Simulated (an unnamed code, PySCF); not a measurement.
Species: sum formula H$_{9}$Si$_{4}$O (charge 0, doublet). It need not be the lowest isomer of its formula. 
Geometry from a B3LYP-D3(BJ)/def2-TZVP (unnamed code) optimisation:
```xyz
14

O     -0.6380    -0.5312    -1.7821
Si     0.0356     0.0162    -0.4344
Si    -1.6127    -1.2085     0.8358
Si     2.1402    -0.8663     0.1742
Si    -0.2718     2.2975     0.0946
H     -1.3247    -0.9528     2.2705
H     -1.4692    -2.6458     0.5327
H     -2.9528    -0.6999     0.4837
H      2.4471    -0.4440     1.5634
H      2.1172    -2.3457     0.1028
H      3.1950    -0.3436    -0.7278
H     -1.7022     2.6640    -0.0233
H      0.5334     3.1473    -0.8157
H      0.1828     2.5259     1.4887
```
Charge 0, spin multiplicity 2.


Wanted: enthalpy of formation at 298 K (from the atomisation energy, B3LYP-D3(BJ)/def2-TZVP harmonic zero-point and thermal terms from PySCF, and the atoms' enthalpies of formation in the G2/97 table, which holds older values for B and Si; no spin-orbit terms, and no core term in the frozen-core levels), in kJ/mol. Valence correlation only, unless marked. Open shells are spin-unrestricted. No spin-orbit coupling. No relativistic terms. The coupled-cluster limit lacks core correlation, which all-electron functionals hold. CBS marks a two-point X^-3 extrapolation of the correlation energy; Hartree-Fock from the larger set.

| level | program | enthalpy of formation at 298 K (kJ/mol) | minus last row |
|---|---|---|---|
| revPBE-D3(BJ)/def2-TZVPD | unnamed code + dftd3 | 135.3 | 80.6 |
| r2SCAN/def2-TZVPD | unnamed code | 47.7 | -7.0 |
| r2SCAN-D3(BJ)/def2-TZVPD | unnamed code + dftd3 | 35.9 | -18.8 |
| PBE0-D4/def2-TZVPD | unnamed code + dftd4 | 109.1 | 54.4 |
| BHLYP/def2-TZVPD | unnamed code | 175.1 | 120.4 |
| CAM-B3LYP-D4/def2-TZVPD | unnamed code + dftd4 | 54.1 | -0.6 |
| B2GP-PLYP-D4/def2-TZVPD | unnamed code + dftd4 | 153.4 | 98.7 |
| MP2/cc-pV(D+d)Z | unnamed code | 488.0 | 433.3 |
| CCSD(T)/cc-pwCVTZ | unnamed code | 175.6 | 120.9 |
| CCSD(T)/CBS(cc-pV(T+d)Z,cc-pV(Q+d)Z) | unnamed code | 54.7 | 0.0 |
